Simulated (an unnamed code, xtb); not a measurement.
**C4H5S−: 6 structures ranked**

6 gas-phase structures of C4H5S−, from a drawn sample of its isomers (lower ones may exist). Each was relaxed with GFN2-xTB; where two conformers were screened, the lower at r2SCAN-D4/def2-SVPD is listed:

A. `CC#CC[S-]`, a singlet
B. `C#C[C@H](C)[S-]`, a singlet
C. `C=CC(=C)[S-]`, a singlet
D. `C=C/C=C/[S-]`, a singlet
E. `C=C/C=C\[S-]`, a singlet
F. `C#CCC[S-]`, a singlet

Problem. Make a reasoned guess at their ranking by r2SCAN-D4/def2-SVPD single-point energy.

Solution. Calculated order at r2SCAN-D4/def2-SVPD: D (0.000), E (0.066), C (0.394), A (1.451), F (1.509), B (1.525) eV. Less than 1 kcal/mol parts F and B, so the order within that pair means little.

Energies above the lowest of each column, in eV; the last columns are at PBE0-D3(BJ)/def2-SVPD geometries and were run for some of them only (a dash: not run or not comparable):

```tsv
structure	GFN2-xTB	HF/STO-3G	r2SCAN-D4/def2-SVPD	PBE0-D3(BJ)/def2-SVPD	CCSD(T)/def2-SVPD + ΔMP2/def2-TZVPPD
D	0.000	0.000	0.000	0.000	0.000
E	0.083	0.018	0.066	0.051	0.029
C	0.451	0.585	0.394	0.341	0.184
A	0.969	1.014	1.451	–	–
F	1.132	1.459	1.509	–	–
B	1.148	1.218	1.525	–	–
```

Every level run on D puts it lowest or level with the lowest. Flexible structures stand in one conformer each, not always the lowest. Frequencies (GFN2-xTB) were run for C, D, E alone. ΔMP2 is the change of the MP2 energy from the smaller to the larger basis.

Over these structures GFN2-xTB departs from r2SCAN-D4/def2-SVPD by 0.218 eV on average once a common shift is removed. The r2SCAN-D4/def2-SVPD energy: about 2.8 s on a shared host (unnamed code).

Hardware used for the timed runs behind this: 2 threads of Intel Xeon at 2.7 GHz. The machines were shared with other jobs.
